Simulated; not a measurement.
A run for the program: R-revPBE/def2-TZVPPD on H2O (SMILES O). Files ending in .json are basis or fitting sets from the Basis Set Exchange.

Input:
```yaml
crystal:
  periodic: [false, false, false]
  atoms:
    - {symbol: O, position_ang: [-0.12139854, -0.06330217, 0.58278213]}
    - {symbol: H, position_ang: [0.00780982, 0.63656445, -0.06439309]}
    - {symbol: H, position_ang: [-0.47988093, 0.37229124, 1.36722086]}
basis:
  gaussian:
    orbitals: def2-TZVPPD.json
hamiltonian:
  xc: {name: revPBE}
scf: {lower_state_search: off}
```

The head of its log:

```
WARN dft: RAYON_NUM_THREADS=2 ignored (pool sized by the plan → 2); use --threads N
Functional definition: revPBE
these checks for a lower state are left out or cut short: stability, starts, cluster_reference, orbital_swaps, neighbouring_geometries, increment
integrals: 0.01 GiB planned
302 factors; their error is unknown
mean field: 0.11 GiB planned
mean field evaluation 1: about -2074.6743 eV, gradient 5.9e1 eV
mean field evaluation 2: about -2045.2192 eV, gradient 1.3e2 eV
```

### Question
Give the final energy of this run.

### Answer
-76.4438 hartree.
